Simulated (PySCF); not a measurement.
# Unknowns

A single conformation, no solvent, rapidly exchanging positions averaged, non-relativistic Hamiltonian. GFN2-xTB geometry; GIAO PBE0/pcSseg-1 shieldings; PySCF 2.14.

Shifts are taken against calculated references (same method and geometry level): 1H (31.72 ppm), 13C (186.93 ppm) against TMS. Where no couplings were computed, multiplicities follow the n + 1 count of equivalent neighbours, and m marks all less simple cases (inequivalent or close neighbours, rings, F or P nearby). Acid and N–H amide carbonyl carbons lie up to 10 ppm further downfield in solution (hydrogen bonding). Shifts are as computed. Against solution values, carbons near 30 ppm lie about +3 ppm off and those near 130 ppm about +5 ppm. Of 1211 compounds with measured shifts, 218 miss one by over three times the rms of a fit or turn the order of signals round; such compounds aren't used in these exercises. OH and NH positions are gas-phase values without hydrogen bonding to other molecules.

Question: C6H12N2. 1H NMR (500 MHz, computed): δ 6.25 (s, 1H), 6.16 (m, 1H), 6.01 (m, 1H), 1.11 (s, 9H). 13C{1H} NMR (computed): δ 136.7 (CH), 115.5 (CH2), 37.4 (C), 29.1 (CH3). Give a structure.

Answer: SMILES N(/N=C)=C\C(C)(C)C. Rings plus π bonds: 2 (no ring in the answer). 4 carbon signals for 6 carbons: some carbons are equivalent by symmetry or fast rotation. Carbon types of the structure: 1 × C, 1 × CH, 1 × CH2, 3 × CH3, which accounts for all hydrogens. δC 136.7, 115.5: C=N carbon. δC 37.4: quaternary sp3 carbon; a saturated carbon with 4 carbon neighbours and no heteroatom attached. δC 29.1: methyl carbon; aliphatic region, no heteroatom directly attached. δH 6.25, 6.16, 6.01: hydrogen on a C=N carbon.

The data come from this structure; uniqueness wasn't tested.

Question: C6H4N2O2. 1H NMR (400 MHz, computed): δ 7.23 (d, 2H), 6.31 (br, 2H). 13C{1H} NMR (computed): δ 164.2 (C), 136.6 (CH), 114.7 (C). Identify the compound.

Answer: SMILES O=C1NC=C2C(=O)NC=C12. Rings plus π bonds: 6 (2 rings in the answer). 3 carbon signals for 6 carbons: some carbons are equivalent by symmetry or fast rotation. Carbon types of the structure: 4 × C, 2 × CH, leaving 2 H on heteroatoms. δC 164.2: amide carbonyl carbon; it is a carbonyl in resonance with an O or N lone pair, the region of acids, esters and amides. δC 136.6: alkene carbon bearing nitrogen; an sp2 carbon further deshielded by the attached heteroatom. δC 114.7: β carbon of an enol-ether or enamine type C=C; the O or N lone pair pushes π density onto this β carbon and shields it. δH 7.23: hydrogen on an alkene carbon bearing nitrogen; attached to an sp2 carbon and in the plane of the double bond.

The shifts were computed for this structure.

Question: C6H12N2. 1H NMR (300 MHz, computed): δ 6.14 (q, 1H), 3.17 (s, 3H), 2.74 (m, 1H), 2.20 (d, 3H), 0.87 (m, 2H), 0.72 (m, 2H). 13C{1H} NMR (computed): δ 125.0, 49.6, 35.4, 18.3, 13.2. What is it?

Answer: SMILES C/C=N\N(C)C1CC1. Rings plus π bonds: 2 (1 ring in the answer). 5 carbon signals for 6 carbons: some carbons are equivalent by symmetry or fast rotation. Carbon types of the structure: 2 × CH, 2 × CH2, 2 × CH3, which accounts for all hydrogens. δC 125.0: C=N carbon. δC 49.6: methyl carbon bonded to N; the inductive effect lowers its shielding. δC 18.3: methyl carbon; a saturated carbon with 1 carbon neighbour and no heteroatom attached. δH 2.74, 0.87, 0.72: hydrogen on a three-membered-ring carbon.

The shifts were computed for this structure.

Cost: 3 timed runs behind this (PBE0/pcSseg-1 NMR shielding; inputs of 14 to 20 atoms) needed 33 to 94 s of wall time each, on one thread of Arm Neoverse V1 (where recorded). Some hosts were shared with other jobs, which can slow a run.
